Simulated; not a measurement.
What a trial cell of Ti₃Cd relaxes into

All numbers below come from an electronic-structure code, DFT PBE, scalar-relativistic, plane waves, PAW.

Ti₃Cd was placed on the BiF3 (D0_3) structure type (Fm-3m, No. 225), with Cd in place of Bi, Ti in place of F, at a guessed volume.

Input of the last, converged step (default PAW datasets):

```yaml
crystal:
  lattice:
    - [0.0, 3.2963702488, 3.2963702488]
    - [3.2963702488, 0.0, 3.2963702488]
    - [3.2963702488, 3.2963702488, 0.0]
  atoms:
    - { symbol: Ti, position: [0.5, 0.5, 0.5] }
    - { symbol: Ti, position: [0.25, 0.25, 0.25] }
    - { symbol: Ti, position: [0.75, 0.75, 0.75] }
    - { symbol: Cd, position: [0.0, 0.0, 0.0] }
basis:
  ecutwfc: 420
kpoints:
  mp_grid: { grid: [12, 12, 12] }
hamiltonian:
  xc: pbe
scf:
  occupations: { method: gaussian, width: 0.1 }
output:
  forces: true
  stress: true
  eigenvalues: true
relax:
  adjacent_minimum: "off"
  f_tol: 0.01
  max_steps: 80
  cell: { stress_tol: 0.05 }
```

Launched as:

```bash
dft run input.yaml --threads 1 --pin off --max-ram 2560MiB --backend cpu --events-out ev --progress --plain --runs-dir out
```

It took 22 s on 1 thread of Arm Neoverse V1, with other jobs on the host, peak memory 0.44 GiB.

The program printed at the end:

```
SCF converged after 9 iterations
Free energy (F): -15752.848547 eV
Harris-Foulkes:  -15752.848547 eV  (|F-HF|=1.82e-12)
Internal energy: -15752.809882 eV  (E = F + TS)
E sigma→0 (E₀):  -15752.829214 eV
Entropy (-TS):   -0.038665 eV (-9.666 meV/atom)
Fermi energy:    14.002464 eV
--- Per-component energies (eV) ---
  E_band       = -841.550334
  E_kinetic    = 1321.480269
  E_local      = -5442.594150  (includes V_loc(G=0)·N_el)
  E_nonlocal   = 56.951273
  E_hartree    = 2429.529783
  E_xc         = -470.177062
  E_vxc        = -588.953840  (∫ρ·V_xc dr)
  E_paw        = -7222.952690  (= ΣΔE_a)
  E_vpaw       = -1047.493841  (= ΣTr[D̂ρ^β])
  E_aug_tail   = 0.000390  (compensation charges beyond the density's cutoff)
  E_ewald      = -6425.047694
  E_smearing   = -0.038665  (= −TS)
  E_closure    =  0.000000  (closes the sum)
  Σ components = -15752.848547   (vs F -15752.848547, Δ=0.00e0)
--- Forces (eV/Å), atoms counted from 1 ---
  atom   1  Ti     0.00000000     0.00000000     0.00000000
  atom   2  Ti     0.00000000     0.00000000     0.00000000
  atom   3  Ti     0.00000000     0.00000000     0.00000000
  atom   4  Cd     0.00000000     0.00000000     0.00000000
  max |Σ_I F_I| component: 2.78e-17 eV/Å
--- Stress (GPa, compression-positive) ---
       -0.001887       0.000000       0.000000
        0.000000      -0.001887       0.000000
        0.000000       0.000000      -0.001887
  P = ⅓ Tr σ = -0.0019 GPa (-0.019 kbar)
--- Relaxed structure (1 steps of the walk, 1 accepted, 1 SCFs on fresh bases) ---
  F+E_penalty+E_count = -15752.84854710 eV   max|allowed force component| = 2.544e-17 eV/Å   (the final SCF, on the basis selected at the relaxed cell)
  cell:  # Å, volume = 71.6371 Å³
    - [0.0, 3.296370, 3.296370]
    - [3.296370, 0.0, 3.296370]
    - [3.296370, 3.296370, 0.0]
  atoms:
    - { symbol: Ti, position: [0.5, 0.5, 0.5] }
    - { symbol: Ti, position: [0.25, 0.25, 0.25] }
    - { symbol: Ti, position: [0.75, 0.75, 0.75] }
    - { symbol: Cd, position: [0.0, 0.0, 0.0] }
```

Total energies depend on the potentials used, so only differences within one code and one set of settings carry meaning.

The result has space group Fm-3m (No. 225). Ti on Wyckoff site b (1 atom of the primitive cell) has 8 Ti at 2.85 Å and 6 Cd at 3.30 Å; Ti on Wyckoff site c (2 atoms of the primitive cell) has 4 Cd at 2.85 Å, 4 Ti at 2.85 Å and 6 Ti at 3.30 Å; around Cd lie 8 Ti at 2.85 Å and 6 Ti at 3.30 Å.

Against the elements it lies at 0.16 eV/atom. Energies over the elements count from the elements' standard structures at the same level, with no empirical corrections.

The k mesh leaves about 4 meV/atom of noise in metals.

Symmetry constrained the relaxation, so the result can be a saddle point.